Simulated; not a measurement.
**Molecular dynamics of HOSSi, charge -1**

Input:

```yaml
crystal:
  periodic: [false, false, false]
  atoms:
    - { symbol: O, position_ang: [1.153861, 0.986743, 0.936611] }
    - { symbol: Si, position_ang: [0.479471, 0.337151, -0.389344] }
    - { symbol: S, position_ang: [-0.573245, -1.492218, 0.099052] }
    - { symbol: H, position_ang: [-1.060077, 0.168325, -0.646319] }
total_charge: -1
basis:
  gaussian: { orbitals: STO-3G }
hamiltonian:
  xc: r2scan
  dispersion: d4
md:
  timestep: 0.5
  n_steps: 200
  ensemble: nve
  temperature: 100.0
  initial_velocities: maxwell_boltzmann
  seed: 11279
```

Run as:

```bash
$ dft run input.yaml --threads 1 --pin off --max-ram 2048MiB --backend cpu --events-out ev --progress --plain --runs-dir out
```

It starts at the highest image of a converged band. Of that band: Neighbouring images differ by up to 1.8 eV, so the band resolves the path poorly. A vibrational analysis at the climbing image gives one clearly imaginary mode, 1592i cm⁻¹: a first-order saddle point.

Output, in part (step lines, the closing report, with atoms numbered from 0):

```
md step     0: t =     0.00 fs  T =   100.0 K  F+E_penalty+E_count = -20527.77441312 eV  E_kin = 0.025852 eV  conserved = -20527.74856112 eV  (39 SCF iters)
md step     1: t =     0.50 fs  T =    99.2 K  F+E_penalty+E_count = -20527.77421523 eV  E_kin = 0.025654 eV  conserved = -20527.74856074 eV  (24 SCF iters)
md step     2: t =     1.00 fs  T =    98.4 K  F+E_penalty+E_count = -20527.77398623 eV  E_kin = 0.025426 eV  conserved = -20527.74855982 eV  (24 SCF iters)
md step     3: t =     1.50 fs  T =    97.4 K  F+E_penalty+E_count = -20527.77374794 eV  E_kin = 0.025190 eV  conserved = -20527.74855754 eV  (24 SCF iters)
md step     4: t =     2.00 fs  T =    96.6 K  F+E_penalty+E_count = -20527.77353879 eV  E_kin = 0.024985 eV  conserved = -20527.74855425 eV  (24 SCF iters)
md step     5: t =     2.50 fs  T =    96.2 K  F+E_penalty+E_count = -20527.77341285 eV  E_kin = 0.024863 eV  conserved = -20527.74854988 eV  (24 SCF iters)
md step     6: t =     3.00 fs  T =    96.3 K  F+E_penalty+E_count = -20527.77344121 eV  E_kin = 0.024897 eV  conserved = -20527.74854432 eV  (24 SCF iters)
md step     7: t =     3.50 fs  T =    97.4 K  F+E_penalty+E_count = -20527.77371376 eV  E_kin = 0.025177 eV  conserved = -20527.74853713 eV  (24 SCF iters)
[... lines left out ...]
Total energy: -20529.97500076 eV, -754.4626655612 hartree
Atom 0 at     1.132999     1.046426     0.870093 Å, force     2.880607     3.253140     3.467599 eV/Å
Atom 1 at     0.423150     0.290582    -0.213207 Å, force    -4.875174    -4.191370    -4.521634 eV/Å
Atom 2 at    -0.540902    -1.508488     0.005622 Å, force     0.927989     1.227295    -0.300897 eV/Å
Atom 3 at    -0.188412     1.036021    -1.526478 Å, force     1.066578    -0.289065     1.354932 eV/Å
Dipole moment:     0.122758     0.083201    -0.079214 e Å
```

The steps, from the saved trajectory:

```csv
time (fs),T (K),potential energy less start (eV),conserved less start (meV/atom)
0.0,100,0.000,0.00
3.0,96,0.001,0.00
6.0,137,-0.009,0.02
9.0,442,-0.088,0.11
12.0,1801,-0.439,0.20
15.0,4824,-1.222,-0.28
18.0,6810,-1.737,-0.52
21.0,6385,-1.626,-0.21
24.0,5628,-1.429,-0.04
27.0,5947,-1.512,0.01
30.0,7597,-1.939,-0.14
33.0,9263,-2.370,-0.41
36.0,8680,-2.220,-0.57
39.0,5367,-1.362,-0.18
42.0,2322,-0.574,0.15
45.0,2121,-0.522,0.08
48.0,3918,-0.989,-0.41
51.0,6164,-1.571,-0.82
54.0,5756,-1.463,-0.34
57.0,3745,-0.942,0.14
60.0,4163,-1.050,0.08
63.0,6682,-1.702,-0.20
66.0,8897,-2.277,-0.59
69.0,8635,-2.207,-0.20
72.0,7112,-1.814,-0.31
75.0,4840,-1.225,-0.02
78.0,4038,-1.018,-0.01
81.0,4632,-1.174,-0.51
84.0,3304,-0.829,-0.11
87.0,2492,-0.619,-0.25
90.0,2881,-0.719,0.06
93.0,5005,-1.269,-0.14
96.0,7771,-1.985,-0.48
99.0,8743,-2.236,-0.45
```

The run went to its last step. The conserved energy stayed within 1.1 meV per atom of its start (net change -0.34 meV per atom), so the integration is sound. The system heated up, since it started high on the potential surface and ran downhill. A run of 0.1 ps of so small a system gives no equilibrium averages. The orbitals stay closed-shell, which can raise the energy where a bond breaks towards radicals; this wasn't checked here. Limits of this set-up: minimal basis, an anion without diffuse functions, the dipole of an ion depends on the origin.

The step under study would form S3–H4 and break Si2–H4. These pairs go: S3–H4 1.88 → 2.99 Å, Si2–H4 1.57 → 1.63 Å. In the last frame they stand as before the step (other bonds may differ from the relaxed reactants and products). These pairs come and go: their bonding changes 8 times, last at 78 of 100 fs, so the outcome isn't settled. It ends as one piece, HOSSi (total charge -1). Pairs count as bonded within 1.25 times the sum of covalent radii (0.12 Å more for H–H).

Last frame:

```xyz
4
Properties=species:S:1:pos:R:3
O 1.133 1.046 0.870
Si 0.423 0.291 -0.213
S -0.541 -1.508 0.006
H -0.188 1.036 -1.526
```

Time of the run: 7.2 min on 1 thread of Intel(R) Xeon(R) Processor @ 2.50GHz (Skylake/Cascade Lake) (shared host), peak memory 0.18 GiB.
